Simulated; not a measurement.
Input file for the program: R-PBE/def2-TZVPPD on SiH4 (SMILES [SiH4]). Files ending in .json are basis or fitting sets from the Basis Set Exchange.

Input:
```yaml
crystal:
  periodic: [false, false, false]
  atoms:
    - {symbol: Si, position_ang: [-0.22715473, -0.01711905, 0.00445102]}
    - {symbol: H, position_ang: [-0.54673780, 1.34543988, 0.48454813]}
    - {symbol: H, position_ang: [-1.15566798, -0.98985786, 0.62142424]}
    - {symbol: H, position_ang: [1.16441058, -0.35825056, 0.37385341]}
    - {symbol: H, position_ang: [-0.37105497, -0.06596733, -1.46884053]}
basis:
  gaussian:
    orbitals: def2-TZVPPD.json
hamiltonian:
  xc: {name: PBE}
scf: {lower_state_search: off}
```

The head of its log:

```
WARN dft: RAYON_NUM_THREADS=1 ignored (pool sized by the plan → 1); use --threads N
Functional definition: PBE
these checks for a lower state are left out or cut short: stability, starts, cluster_reference, orbital_swaps, neighbouring_geometries, increment
integrals: 0.02 GiB planned
541 factors; their error is unknown
mean field: 0.26 GiB planned
mean field evaluation 1: about -7937.3030 eV, gradient 1.4e1 eV
mean field evaluation 2: about -7937.9184 eV, gradient 8.1e0 eV
```

What total energy does the run end on?

-291.7217 hartree.
